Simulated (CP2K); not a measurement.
# CH2BN (SMILES BC#N) at AM1

What is the energy change on altering one bond length of CH2BN at AM1? 

Program for the calculation: CP2K 2026.2.

1 further run of the same task is left out (it didn't finish). Runs told in other sessions of the task aren't counted.

### 1 The system as given

The species is CH2BN (5 atoms), meant as a singlet with charge 0. As SMILES, `BC#N`. Geometry: relaxed at PBE0-D4/def2-TZVP.

Bond lengths: B1–C2 1.522 Å, C2–N3 1.154 Å, B1–H4 1.189 Å, B1–H5 1.189 Å. Angles: B1–C2–N3 180.0°, C2–B1–H4 118.9°, C2–B1–H5 118.9°, H4–B1–H5 122.2°.

### 2 The energy at AM1

gas.inp reads:

```
&GLOBAL
  PROJECT gas
  RUN_TYPE ENERGY
  PRINT_LEVEL MEDIUM
&END GLOBAL
&FORCE_EVAL
  METHOD QUICKSTEP
  &DFT
    &QS
      METHOD AM1
      EPS_DEFAULT 1.0E-10
      &SE
        &COULOMB
          CUTOFF [angstrom] 50
          RC_RANGE [angstrom] 0
        &END COULOMB
        &EXCHANGE
          CUTOFF [angstrom] 50
          RC_RANGE [angstrom] 0
        &END EXCHANGE
      &END SE
    &END QS
    &POISSON
      PERIODIC NONE
      POISSON_SOLVER ANALYTIC
    &END POISSON
    &SCF
      SCF_GUESS ATOMIC
      EPS_SCF 1.0E-06
      MAX_SCF 80
      ADDED_MOS 4
      &DIAGONALIZATION
        ALGORITHM STANDARD
      &END DIAGONALIZATION
      &MIXING
        METHOD DIRECT_P_MIXING
        ALPHA 0.4
      &END MIXING
    &END SCF
    &PRINT
      &MOMENTS
        PERIODIC F
        REFERENCE COM
        MAX_MOMENT 1
      &END MOMENTS
      &MO ON
        ENERGIES T
        OCCUPATION_NUMBERS T
        NDIGITS 6
        &EACH
          QS_SCF 0
        &END EACH
        ADD_LAST NUMERIC
      &END MO
      &HIRSHFELD OFF
      &END HIRSHFELD
    &END PRINT
  &END DFT
  &SUBSYS
    &CELL
      ABC 17.5 19.1 18.5
      PERIODIC NONE
    &END CELL
    &COORD
      B     -0.219200     0.441300    -0.341900
      C      0.352700    -0.696700     0.490700
      N      0.786500    -1.559600     1.122200
      H     -0.744300     0.187400    -1.377600
      H     -0.125900     1.554000     0.065300
    &END COORD
    &TOPOLOGY
      &CENTER_COORDINATES
      &END CENTER_COORDINATES
    &END TOPOLOGY
  &END SUBSYS
&END FORCE_EVAL
```

On the command line:

```sh
$ OMP_NUM_THREADS=1 cp2k.psmp -i gas.inp > gas.out 2>&1
```

The program printed:

```text
CP2K| version string:                                       CP2K version 2026.2
[...]
 GLOBAL| Method name                                                        CP2K
[...]
 GLOBAL| Run type                                                         ENERGY
[...]
                             - Atoms:                                          5
[...]
                             - Spherical basis functions:                     14
[...]
 Number of electrons:                                                         14
[...]
     1 P_Mix/Diag. 0.40E+00    0.0     0.70653761       -11.6379905819 -1.16E+01
[...]
    15 DIIS/Diag.  0.24E-06    0.0     0.00000033       -15.8188521146 -1.49E-11
  *** SCF run converged in    15 steps ***
  Core-core repulsion energy [eV]:                            505.08914096071993
  Core Hamiltonian energy [eV]:                              -661.17746791899867
  Two-electron integral energy [eV]:                         -548.72906020476819
  Electronic energy [eV]:                                    -935.54199802138282
  Total energy [eV]:                                         -430.45285706066284
  Atomic reference energy [eV]:                               432.44751181635451
  Heat of formation [kcal/mol]:                                45.99783504615186
[...]
 SE_DIPOLE| Moment [Debye]          0.89591542      -1.78298279       1.30437498
 SE_DIPOLE| Derivative [a.u.]       0.00000000       0.00000000       0.00000000
 ENERGY| Total FORCE_EVAL ( QS ) energy [hartree]            -15.818852114606798
[...]
```

Run time: 0.26 s. Hardware: 1 thread of Arm Neoverse V1, shared host.

### 3 The distorted shape, same level

gas.inp reads:

```
&global
  project gas
  run_type ENERGY
  print_level MEDIUM
&end global

&force_eval
  method QUICKSTEP
  &dft
    &qs
      method AM1
      eps_default 1.0E-10
      &se
        &coulomb
          cutoff [angstrom] 50
          rc_range [angstrom] 0
        &end coulomb
        &exchange
          cutoff [angstrom] 50
          rc_range [angstrom] 0
        &end exchange
      &end se
    &end qs
    &poisson
      periodic NONE
      poisson_solver ANALYTIC
    &end poisson
    &scf
      scf_guess ATOMIC
      eps_scf 1.0E-06
      max_scf 80
      added_mos 4
      &diagonalization
        algorithm STANDARD
      &end diagonalization
      &mixing
        method DIRECT_P_MIXING
        alpha 0.4
      &end mixing
    &end scf
    &print
      &moments
        periodic F
        reference COM
        max_moment 1
      &end moments
      &mo ON
        energies T
        occupation_numbers T
        ndigits 6
        &each
          qs_scf 0
        &end each
        add_last NUMERIC
      &end mo
      &hirshfeld OFF
      &end hirshfeld
    &end print
  &end dft
  &subsys
    &cell
      abc 18.2 19.1 19.7
      periodic NONE
    &end cell
    &coord
      B      0.410915     0.745977     0.900929
      C      0.982815    -0.392023     1.733529
      N      1.416615    -1.254923     2.365029
      H     -0.744300     0.187400    -1.377600
      H      0.504215     1.858677     1.308129
    &end coord
    &topology
      &center_coordinates
      &end center_coordinates
    &end topology
  &end subsys
&end force_eval
```

On the command line:

```sh
$ OMP_NUM_THREADS=1 cp2k.psmp -i gas.inp > gas.out 2>&1
```

The program printed:

```text
CP2K| version string:                                       CP2K version 2026.2
[...]
 GLOBAL| Method name                                                        CP2K
[...]
 GLOBAL| Run type                                                         ENERGY
[...]
                             - Atoms:                                          5
[...]
                             - Spherical basis functions:                     14
[...]
 Number of electrons:                                                         14
[...]
     1 P_Mix/Diag. 0.40E+00    0.0     0.72970800       -11.7280882240 -1.17E+01
[...]
    16 DIIS/Diag.  0.15E-06    0.0     0.00000032       -15.5898620048 -3.93E-12
  *** SCF run converged in    16 steps ***
  Core-core repulsion energy [eV]:                            478.74482533372304
  Core Hamiltonian energy [eV]:                              -655.89599288065972
  Two-electron integral energy [eV]:                         -494.14110347070772
  Electronic energy [eV]:                                    -902.96654461601372
  Total energy [eV]:                                         -424.22171928229051
  Atomic reference energy [eV]:                               432.44751181635451
  Heat of formation [kcal/mol]:                               189.69129721626609
[...]
 SE_DIPOLE| Moment [Debye]          0.68170440      -1.92560892       0.87359412
 SE_DIPOLE| Derivative [a.u.]       0.00000000       0.00000000       0.00000000
 ENERGY| Total FORCE_EVAL ( QS ) energy [hartree]            -15.589862004760878
[...]
```

It took 0.26 s on 1 thread of Arm Neoverse V1, shared host.

### 4 Outcome

Level: AM1.

```
                                                         quantity           value
                                        first shape: total energy    -15.81885 Eh
                                       first shape: dipole moment          2.38 D
                                         first shape: HOMO energy       -11.98 eV
                                         first shape: LUMO energy         0.18 eV
                                       first shape: HOMO–LUMO gap        12.15 eV
                                   first shape: heat of formation   46.0 kcal/mol
                                    distorted shape: total energy    -15.58986 Eh
                                   distorted shape: dipole moment          2.22 D
                                     distorted shape: HOMO energy        -8.17 eV
                                     distorted shape: LUMO energy        -1.95 eV
                                   distorted shape: HOMO–LUMO gap         6.22 eV
                               distorted shape: heat of formation  189.7 kcal/mol
energy change with the B1–H4 bond stretched from 1.189 to 2.615 Å        6.231 eV
```

In words: With the B1–H4 bond stretched from 1.189 to 2.615 Å the energy rises by 6.23 eV (144 kcal/mol). The first shape isn't relaxed at this level, so the change isn't measured from a minimum. A restricted reference can't describe the breaking bond well at this length.
